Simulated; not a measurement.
Input:

```yaml
crystal:
  periodic: [false, false, false]
  atoms:
    - { symbol: B, position_ang: [0.0, 0.0, 0.0] }
    - { symbol: H, position_ang: [0.0, 0.0, 1.44] }
    - { symbol: Cl, position_ang: [1.6108, 0.0, -0.93] }
    - { symbol: Cl, position_ang: [-1.6108, 0.0, -0.93] }
    - { symbol: H, position_ang: [0.0, 0.0, 2.4] }
magnetization:
  spin_polarized: true
  initial_magnetization: 1
basis:
  gaussian: { orbitals: def2-SVP }
hamiltonian:
  xc: pbe
  dispersion: d4
relax:
  f_tol: 0.15
  max_steps: 25
  restrain:
    - { distance: [1, 4], at: 0.66, k: 30.0 }
    - { distance: [0, 1], at: 2.39, k: 30.0 }
```

Launched with:

```bash
$ dft run input.yaml --threads 1 --pin off --max-ram 2048MiB --backend cpu --events-out ev --progress --plain --runs-dir out
```

Hardware: 1 thread of Arm Neoverse V1, with other jobs on the host.

Task: Roughly how long does this run take, and how much memory?

Result: 16 s, with a peak of 0.13 GiB, for 6 ionic steps.
